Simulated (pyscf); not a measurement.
`[GaH]=[AsH]` + `[SiH4]` → `[SiH3][AsH][GaH2]`, an addition across a multiple bond or ene-type step (singlet surface; H–Si broken, As–Si, Ga–H formed). Single points on ωB97X-D3(BJ)/def2-SVP structures (PySCF, gas phase). Energies in eV from the separated reactants.

Small-basis levels: PySCF, no dispersion term, spherical d functions. AM1 to PM7: differences of heats of formation from MOPAC. Cost: rough CPU time at the saddle relative to B3LYP/6-31G*+LANL2DZ, from one job on a shared machine.

| level | barrier | reaction energy | cost |
|---|---|---|---|
| HF/3-21G | 1.31 | -1.06 | 0.2 |
| HF/6-31G*+LANL2DZ | 1.47 | -0.85 | 0.2 |
| MP2/6-31G*+LANL2DZ | 1.10 | -1.01 | 0.2 |
| BP86/6-31G*+LANL2DZ | 0.63 | -1.11 | 2 |
| PBE/6-31G*+LANL2DZ | … | -1.22 | 2 |
| B3LYP/STO-3G | 1.29 | -0.94 | 2 |
| B3LYP/3-21G | 0.67 | -1.22 | 2 |
| B3LYP/LANL2DZ | 1.15 | -0.81 | 0.8 |
| B3LYP/6-31G*+LANL2DZ | 0.89 | -1.00 | 1 |
| M06-2X/6-31G*+LANL2DZ | … | -1.26 | 2 |
| B3LYP/6-311+G**+LANL2DZ | 0.83 | -1.00 | 1 |
| PM7 | 0.72 | -2.92 | – |
| ωB97M-D3(BJ)/def2-TZVP | … | -1.29 | – |

### Question
Complete the blanks.

### Answer

- PBE/6-31G*+LANL2DZ, barrier: 0.51
- M06-2X/6-31G*+LANL2DZ, barrier: 0.64
- ωB97M-D3(BJ)/def2-TZVP, barrier: 0.56

Against the last row the barrier runs from -0.05 (PBE/6-31G*+LANL2DZ) to +0.91 eV (HF/6-31G*+LANL2DZ). ωB97M-D3(BJ)/def2-TZVP has limits of its own. On the reactant side the descent ends in a complex, 0.22 eV under the separated species and 0.59 eV under the saddle at ωB97X-D3(BJ)/def2-TZVP. At the saddle there is also a short Ga–Si contact. At ωB97X-D3(BJ) the barrier from the zero used here is 0.38 eV. The relaxed product H₃Si–AsH–GaH₂ has a short Ga–Si contact too. HGa=AsH lies 0.53 eV over its isomer Ga–AsH₂ [singlet] (electronic energy, ωB97M-D3(BJ)). One saddle was located; it need not be the lowest between these sides. In the def2 sets elements up to Kr have no core potential.
